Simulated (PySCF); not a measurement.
Bond stretch in SMILES FC(F)F. The C2–H5 bond (C2 also carries F, F, F; H5 carries nothing else) is varied alone, starting from the PBE0/def2-TZVP optimised geometry.

Levels: UHF/def2-TZVP (PySCF); RHF/def2-TZVP (PySCF); UKS-PBE0 = PySCF with unrestricted PBE0/def2-TZVP; RKS-PBE0 = PySCF 2.14.0 with restricted PBE0/def2-TZVP.

Scanned distances (Å): 0.81, 0.87, 0.94, 0.98, 1.03, 1.07, 1.09, 1.13, 1.17, 1.19, 1.28, 1.34, 1.46, 1.65, 1.81, 1.96, 2.18, 2.40, 2.70, 2.97, 3.24.

### Question
Where does the unrestricted solution first break spin symmetry (<S²> of 0.01 or more)?

### Answer
UHF: between 1.46 and 1.65 Å; UKS-PBE0: between 1.81 and 1.96 Å.

```tsv
R / Å	<S²> UHF	E(RHF) − E(UHF) / mEh	<S²> UKS-PBE0	E(RKS-PBE0) − E(UKS-PBE0) / mEh
0.81	0.00	0.0	0.00	0.0
0.87	0.00	0.0	0.00	0.0
0.94	0.00	0.0	0.00	0.0
0.98	0.00	0.0	0.00	0.0
1.03	0.00	0.0	0.00	0.0
1.07	0.00	0.0	0.00	0.0
1.09	0.00	0.0	0.00	0.0
1.13	0.00	0.0	0.00	0.0
1.17	0.00	0.0	0.00	0.0
1.19	0.00	0.0	0.00	0.0
1.28	0.00	0.0	0.00	0.0
1.34	0.00	0.0	0.00	0.0
1.46	0.00	0.0	0.00	0.0
1.65	0.09	0.3	0.00	0.0
1.81	0.45	10.3	0.00	0.0
1.96	0.66	27.0	0.01	0.0
2.18	0.83	55.6	0.50	6.7
2.40	0.91	83.7	0.75	19.7
2.70	0.97	117.5	0.90	38.9
2.97	0.99	142.7	0.96	54.1
3.24	1.00	163.4	0.98	66.4
```
